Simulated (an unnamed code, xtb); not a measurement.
Pulling on the Si1–H2 bond in SiH2 (SMILES [SiH2]) (multiplicity 1 held, fragments rigid). Energies count from the point at 1.523 Å.
Geometry at that point (charge 0, multiplicity 1):
```xyz
3

Si     0.01418    -0.00086     0.13210
H     -0.11228    -1.08498    -0.93044
H     -0.08619     1.09708    -0.91896
```

```
level                                      energy at R = 4.874 Å (kcal/mol)  minus FCI/cc-pV(D+d)Z  cost
-----------------------------------------  --------------------------------  ---------------------  ----
GFN2-xTB                                                              81.38                   6.43     -
U-HF/cc-pV(D+d)Z                                                      59.53                 -15.43     -
U-MP2/cc-pV(D+d)Z                                                     68.89                  -6.06     -
R-SCS-MP2/cc-pV(D+d)Z                                                 97.27                  22.32     -
U-SCS-MP2/cc-pV(D+d)Z                                                 70.14                  -4.81     -
R-CCSD/cc-pV(D+d)Z                                                    82.40                   7.45     -
R-CCSD(T)/cc-pV(D+d)Z                                                 63.96                 -10.99     -
R-CCSDT/cc-pV(D+d)Z                                                   75.09                   0.14     -
CASSCF(2,2)/cc-pV(D+d)Z                                               68.71                  -6.24     -
SC-NEVPT2 on CASSCF(2,2)/cc-pV(D+d)Z                                  71.14                  -3.82    ×1
FIC-NEVPT4(SD) on CASSCF(2,2)/cc-pV(D+d)Z                             73.21                  -1.74    ×1
FIC-MRCISD on CASSCF(2,2)/cc-pV(D+d)Z                                 74.29                  -0.67     -
FIC-MRCISD+Q on CASSCF(2,2)/cc-pV(D+d)Z                               74.76                  -0.19    ×1
FCI/cc-pV(D+d)Z                                                       74.95                   0.00     -
```

 Full CI is exact for the correlated electrons in its own basis alone.

The rows run from 59.53 (U-HF/cc-pV(D+d)Z) to 97.27 kcal/mol (R-SCS-MP2/cc-pV(D+d)Z). At this long bond R-CCSD ends too high (82.40) and R-CCSD(T) too low (63.96, against 74.95 kcal/mol from full CI), which is a failure of these methods on a closed-shell reference and not the bond's true energy.

R- and RO- levels are restricted; in cc, def2 and unpolarised 6-31G sets they are followed outwards from rest. U- levels take the lowest unrestricted solution at each point, which mixes spins at long bonds and here already at 1.523 Å (⟨S²⟩ = 0.39, against 1.02 at 4.874 Å). Active spaces are followed from a long bond inwards. Full CI gives the lowest state of the spin. Levels need not reach the same state.

Frozen-core correlation.

Doubts at one or more of the structures used: a spin-contaminated determinant (U-HF/cc-pV(D+d)Z, U-MP2/cc-pV(D+d)Z, U-SCS-MP2/cc-pV(D+d)Z); a restricted determinant that unrestricted orbitals would lower (R-SCS-MP2/cc-pV(D+d)Z, R-CCSD/cc-pV(D+d)Z, R-CCSD(T)/cc-pV(D+d)Z, R-CCSDT/cc-pV(D+d)Z); other coupled-cluster roots lie near (R-CCSD/cc-pV(D+d)Z, R-CCSD(T)/cc-pV(D+d)Z, R-CCSDT/cc-pV(D+d)Z); T1 above 0.05 (R-CCSD/cc-pV(D+d)Z, R-CCSD(T)/cc-pV(D+d)Z, R-CCSDT/cc-pV(D+d)Z).

Codes used: unnamed code (Gaussian basis) for Hartree–Fock, density functionals and correlated methods; xtb for the GFN methods. Each number belongs to the level named beside it. The GFN methods have no spin term and hold the electronic entropy of 300 K.

Costs are rough ratios of core time to SC-NEVPT2 on CASSCF(2,2)/cc-pV(D+d)Z (about 0.7 s over the structures, on one shared machine); a dash marks a level with no comparable run of its own.

The unnamed code is a quantum-chemistry and plane-wave program.
